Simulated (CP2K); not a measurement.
**AM1 run of C2H7NO2 (SMILES OCNCO)**

Aim: the vertical electron affinity of C2H7NO2 at AM1, from 2 runs. 

Program for the calculation: CP2K 2026.2.

4 further runs of the same task are left out: 1 that didn't finish, 3 set aside as unsound or not needed.

## 1. The molecule

The species is C2H7NO2 (12 atoms), meant as a singlet with charge 0. SMILES: `OCNCO`. The shape is that of a GFN2-xTB optimisation. This is one conformer, not always the lowest.

Bond lengths: O1–C2 1.430 Å, C2–N3 1.426 Å, N3–C4 1.443 Å, C4–O5 1.402 Å, O1–H6 0.961 Å, C2–H7 1.098 Å, C2–H8 1.100 Å, N3–H9 1.015 Å, C4–H10 1.102 Å, C4–H11 1.094 Å, O5–H12 0.969 Å. Some angles: O1–C2–N3 111.8°, C2–N3–C4 115.0°, N3–C4–O5 114.8°, O1–C2–H7 109.8°, O1–C2–H8 109.5°, N3–C2–H7 108.3°, N3–C2–H8 108.2°, C2–O1–H6 109.7°, C2–N3–H9 110.6°, C4–N3–H9 109.7°.

## 2. Energy and forces at AM1

The input, job.inp:

```
&FORCE_EVAL
    METHOD Quickstep
    &DFT
        &QS
            METHOD AM1
            EPS_DEFAULT 1.0E-10
            &SE
                &COULOMB
                    CUTOFF [angstrom] 50
                    RC_RANGE [angstrom] 0
                &END COULOMB
                &EXCHANGE
                    CUTOFF [angstrom] 50
                    RC_RANGE [angstrom] 0
                &END EXCHANGE
            &END SE
        &END QS
        &POISSON
            PERIODIC NONE
            POISSON_SOLVER ANALYTIC
        &END POISSON
        &SCF
            SCF_GUESS ATOMIC
            EPS_SCF 1.0E-07
            MAX_SCF 150
            ADDED_MOS 4
            &DIAGONALIZATION
                ALGORITHM STANDARD
            &END DIAGONALIZATION
            &MIXING
                METHOD DIRECT_P_MIXING
                ALPHA 0.4
            &END MIXING
        &END SCF
        &PRINT
            &MOMENTS
                PERIODIC F
                REFERENCE COM
                MAX_MOMENT 1
            &END MOMENTS
            &MO ON
                ENERGIES T
                OCCUPATION_NUMBERS T
                NDIGITS 6
                &EACH
                    QS_SCF 0
                &END EACH
                ADD_LAST NUMERIC
            &END MO
            &HIRSHFELD OFF
            &END HIRSHFELD
        &END PRINT
    &END DFT
    &SUBSYS
        &CELL
            ABC 16 15.1 15.5
            PERIODIC NONE
        &END CELL
        &COORD
            O     -1.371470     0.871990     0.088680
            C     -0.322120     0.497450     0.984990
            N      0.893300     0.221900     0.292510
            C      0.833710    -0.890900    -0.624990
            O      0.118810    -0.641930    -1.804930
            H     -2.156170     1.109580     0.590500
            H     -0.135880     1.309430     1.700570
            H     -0.616720    -0.408160     1.536160
            H      1.222530     1.048830    -0.194730
            H      0.404860    -1.745610    -0.078280
            H      1.852880    -1.139060    -0.934100
            H     -0.723730    -0.233500    -1.556380
        &END COORD
        &TOPOLOGY
            &CENTER_COORDINATES
            &END CENTER_COORDINATES
        &END TOPOLOGY
    &END SUBSYS
    &PRINT
        &FORCES ON
        &END FORCES
    &END PRINT
&END FORCE_EVAL

&GLOBAL
    PROJECT_NAME job
    RUN_TYPE ENERGY_FORCE
    PRINT_LEVEL MEDIUM
&END GLOBAL
```

Run with:

```sh
$ OMP_NUM_THREADS=1 cp2k.psmp -i job.inp -o job.out
```

The program printed:

```text
CP2K| version string:                                       CP2K version 2026.2
[...]
 GLOBAL| Method name                                                        CP2K
[...]
 GLOBAL| Run type                                                   ENERGY_FORCE
[...]
                             - Atoms:                                         12
[...]
                             - Spherical basis functions:                     27
[...]
 Number of electrons:                                                         32
[...]
     1 P_Mix/Diag. 0.40E+00    0.0     0.71614528       -35.4173996397 -3.54E+01
[...]
    18 DIIS/Diag.  0.27E-07    0.0     0.00000005       -44.1375538668 -5.12E-13
  *** SCF run converged in    18 steps ***
  Core-core repulsion energy [eV]:                           2746.35992714257100
  Core Hamiltonian energy [eV]:                             -1956.33910100350340
  Two-electron integral energy [eV]:                        -3982.12949379684551
  Electronic energy [eV]:                                   -3947.40384790192638
  Total energy [eV]:                                        -1201.04392075935516
  Atomic reference energy [eV]:                              1196.71542538352901
  Heat of formation [kcal/mol]:                               -99.81748256291220
[...]
 SE_DIPOLE| Moment [Debye]          1.23378317      -0.62313693      -2.28622528
 SE_DIPOLE| Derivative [a.u.]       0.00000000       0.00000000       0.00000000
 ENERGY| Total FORCE_EVAL ( QS ) energy [hartree]            -44.137553866815622
 FORCES| Atomic forces [hartree/bohr]
 FORCES|   Atom     x               y               z               |f|
 FORCES|      1 -3.56681866E-03  2.85569307E-03 -1.05207059E-02   1.14700668E-02
 FORCES|      2 -6.96318261E-03  1.94011920E-03  9.47963875E-04   7.29030933E-03
 FORCES|      3  1.65096064E-02  1.62774840E-02 -9.15961835E-03   2.49283413E-02
 FORCES|      4 -2.47748636E-03  5.06954276E-03  1.22407271E-02   1.34786351E-02
 FORCES|      5 -9.63327499E-03  3.65724388E-03 -1.67718103E-02   1.96842333E-02
 FORCES|      6  2.81697894E-03 -1.04909598E-03  4.38781917E-03   5.31873386E-03
 FORCES|      7  2.16498258E-03  1.68246311E-02  1.28074309E-02   2.12552499E-02
 FORCES|      8 -8.34303887E-03 -1.62510507E-02  9.66394496E-03   2.06662715E-02
 FORCES|      9 -7.86820844E-04 -4.94164484E-03  4.91847984E-03   7.01643675E-03
 FORCES|     10 -9.41488120E-03 -1.66617387E-02  7.12583564E-03   2.04213383E-02
 FORCES|     11  2.25941364E-02 -4.68159839E-03 -9.23383750E-03   2.48530907E-02
 FORCES|     12 -2.90020079E-03 -3.03958545E-03 -6.40622948E-03   7.66094123E-03
 FORCES| Sum     0.00000000E+00 -3.05311332E-16 -1.30451205E-15
[...]
```

It took 0.28 s on 1 thread of Arm Neoverse V1, shared host.

## 3. The doublet anion

The input, calc.inp:

```
&GLOBAL
 PROJECT_NAME calc
 RUN_TYPE ENERGY_FORCE
 PRINT_LEVEL MEDIUM
&END GLOBAL

&FORCE_EVAL
 METHOD QS
 &DFT
  CHARGE -1
  MULTIPLICITY 2
  UKS T
  ! Quickstep
  &QS
   METHOD AM1
   EPS_DEFAULT 1.0E-10
   &SE
    &COULOMB
     CUTOFF [angstrom] 50
     RC_RANGE [angstrom] 0
    &END COULOMB
    &EXCHANGE
     CUTOFF [angstrom] 50
     RC_RANGE [angstrom] 0
    &END EXCHANGE
   &END SE
  &END QS
  ! isolated system
  &POISSON
   PERIODIC NONE
   POISSON_SOLVER ANALYTIC
  &END POISSON
  ! SCF settings
  &SCF
   SCF_GUESS ATOMIC
   EPS_SCF 1.0E-07
   MAX_SCF 40
   &OT ON
    MINIMIZER CG
    PRECONDITIONER FULL_ALL
   &END OT
   &OUTER_SCF
    EPS_SCF 1.0E-07
    MAX_SCF 10
   &END OUTER_SCF
  &END SCF
  ! extra output
  &PRINT
   &MOMENTS
    PERIODIC F
    REFERENCE COM
    MAX_MOMENT 1
   &END MOMENTS
   &MO_CUBES
    NLUMO 5
    NHOMO -1
    WRITE_CUBE F
   &END MO_CUBES
   &HIRSHFELD OFF
   &END HIRSHFELD
  &END PRINT
 &END DFT
 &SUBSYS
  ! vacuum box
  &CELL
   ABC [angstrom] 16 15.1 15.5
   PERIODIC NONE
  &END CELL
  &COORD
   O     -1.371470     0.871990     0.088680
   C     -0.322120     0.497450     0.984990
   N      0.893300     0.221900     0.292510
   C      0.833710    -0.890900    -0.624990
   O      0.118810    -0.641930    -1.804930
   H     -2.156170     1.109580     0.590500
   H     -0.135880     1.309430     1.700570
   H     -0.616720    -0.408160     1.536160
   H      1.222530     1.048830    -0.194730
   H      0.404860    -1.745610    -0.078280
   H      1.852880    -1.139060    -0.934100
   H     -0.723730    -0.233500    -1.556380
  &END COORD
  &TOPOLOGY
   &CENTER_COORDINATES
   &END CENTER_COORDINATES
  &END TOPOLOGY
 &END SUBSYS
 &PRINT
  &FORCES ON
  &END FORCES
 &END PRINT
&END FORCE_EVAL
```

Run with:

```sh
$ OMP_NUM_THREADS=1 cp2k.psmp calc.inp > calc.out
```

The program printed, shortened:

```text
CP2K| version string:                                       CP2K version 2026.2
[...]
 GLOBAL| Method name                                                        CP2K
[...]
 GLOBAL| Run type                                                   ENERGY_FORCE
[...]
                             - Atoms:                                         12
[...]
                             - Spherical basis functions:                     27
[...]
 Number of electrons:                                                         17
[...]
     1 OT CG       0.15E+00    0.0     0.18085702       -36.8600751591 -3.69E+01
[...]
    37 OT CG       0.13E+01    0.0     0.00000008       -44.0542840088 -9.65E-12
  *** SCF run converged in    37 steps ***
  Core-core repulsion energy [eV]:                           2746.35992714257100
  Core Hamiltonian energy [eV]:                             -1975.34845475494876
  Two-electron integral energy [eV]:                        -3939.57901015335938
  Electronic energy [eV]:                                   -3945.13795983162845
  Total energy [eV]:                                        -1198.77803268905745
  Atomic reference energy [eV]:                              1196.71542538352901
  Heat of formation [kcal/mol]:                               -47.56485819611794
[...]
 SE_DIPOLE| Moment [Debye]          2.35838774       0.21938853      -0.47373516
 SE_DIPOLE| Derivative [a.u.]       0.00000000       0.00000000       0.00000000
 *** WARNING in qs_scf_post_se.F:140 :: Printing of MO cube files not ***
 *** implemented for Semi-Empirical method.                           ***
 ENERGY| Total FORCE_EVAL ( QS ) energy [hartree]            -44.054284008797865
[...]
```

Run time: 1.9 s. Hardware: 1 thread of Arm Neoverse V1, shared host.

## 4. Results

Level: AM1.

| quantity | value |
| --- | --- |
| singlet C2H7NO2: total energy | -44.13755 Eh |
| singlet C2H7NO2: dipole moment | 2.67 D |
| singlet C2H7NO2: HOMO energy | -10.58 eV |
| singlet C2H7NO2: LUMO energy | 2.89 eV |
| singlet C2H7NO2: HOMO–LUMO gap | 13.46 eV |
| singlet C2H7NO2: heat of formation at this unrelaxed shape | -99.8 kcal/mol |
| singlet C2H7NO2: largest force on an atom | 1.282 eV/Å |
| doublet anion: total energy | -44.05428 Eh |
| doublet anion: heat of formation at this unrelaxed shape | -47.6 kcal/mol |
| doublet anion: largest force on an atom | 2.001 eV/Å |
| vertical electron affinity (to the doublet anion) | -2.266 eV |

The anion lies 2.27 eV (219 kJ/mol) above the neutral: the electron isn't bound at this level. The largest force (singlet C2H7NO2) is 1.28 eV/Å: the shape isn't a stationary point for this species at this level.
